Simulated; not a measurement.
Input (CCSD(T)/cc-pwCVTZ):
A basis named .json is the Basis Set Exchange file of that set.

Input:
```yaml
crystal:
  periodic: [false, false, false]
  atoms:
    - {symbol: Si, position_ang: [0.00000000, 0.00000000, 0.00000000]}
    - {symbol: H, position_ang: [0.01222522, 1.46745298, -0.00876651]}
    - {symbol: H, position_ang: [1.26466648, -0.74421996, 0.01999757]}
    - {symbol: H, position_ang: [-1.27689170, -0.72323302, -0.01123105]}
basis:
  gaussian:
    orbitals: cc-pwCVTZ.json
total_charge: 1
magnetization: {spin_polarized: false}
correlation: {method: ccsd_t, electrons: outside_noble_gas}
```

End of the output:

```
integrals: 0.11 GiB planned
565 factors; integrals over basis functions are off by at most 1.3e-3 eV
mean field: 0.17 GiB planned
mean field evaluation 1: about -7900.8263 eV, gradient 9.5e0 eV
mean field evaluation 2: about -7900.8243 eV, gradient 9.6e0 eV
mean field evaluation 4: about -7901.2250 eV, gradient 3.2e-1 eV
mean field evaluation 8: about -7901.2255 eV, gradient 8.9e-5 eV
mean field evaluation 16: about -7901.2255 eV, gradient 1.9e-6 eV
mean field -7901.22551904 eV, -290.3646821817 hartree, gradient 1.9e-6 eV, S^2 0.000000; 0 other end points of the search recorded, 0 dependent functions left out
5 core orbitals not correlated
reference -7901.22551904 eV, -290.3646821817 hartree; 3, 3 occupied and 93, 93 virtual orbitals, 565 factors
second order -2.81486944 eV of doubles, -0.00000000 eV of singles
coupled cluster: 0.24 GiB planned
cycle   1  -3.27776273 eV  change   -4.6e-1 eV  update   4.9e-2
cycle   2  -3.46588771 eV  change   -1.9e-1 eV  update   1.7e-2
cycle   3  -3.46810350 eV  change   -2.2e-3 eV  update   3.2e-3
cycle   4  -3.46787718 eV  change    2.3e-4 eV  update   9.7e-4
cycle   5  -3.46775109 eV  change    1.3e-4 eV  update   2.9e-4
cycle   6  -3.46772662 eV  change    2.4e-5 eV  update   6.2e-5
cycle   7  -3.46774784 eV  change   -2.1e-5 eV  update   1.5e-5
cycle   8  -3.46775058 eV  change   -2.7e-6 eV  update   4.6e-6
perturbative correction -0.06050011 eV, -0.0022233380 hartree
Total energy: -7904.75376973 eV, -290.4943430030 hartree
```
